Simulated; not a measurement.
## Surface energy of the (110) face (lowest termination tried) of rock-salt PbTe at several levels of theory

No measured value is used here.

```json
[
 {"level (code)": "PBE", "value (J/m²)": "___"},
 {"level (code)": "r²SCAN", "value (J/m²)": "0.31"},
 {"level (code)": "HSE06", "value (J/m²)": "0.27"}
]
```

Q: Fill in the missing entries.

A: 
- PBE, value (J/m²): 0.25

Density-functional levels without +SOC have no spin–orbit coupling. Computed faces are relaxed 1×1 cells on slabs of eight atomic layers. The layers pair up and rumple right through to the middle of the slab, so the values belong to this thickness and may shift in thicker slabs. Each level is taken at its own relaxed cell. The program's density-functional and Hartree–Fock values are scalar-relativistic unless marked +SOC, with PAW data made under PBE.
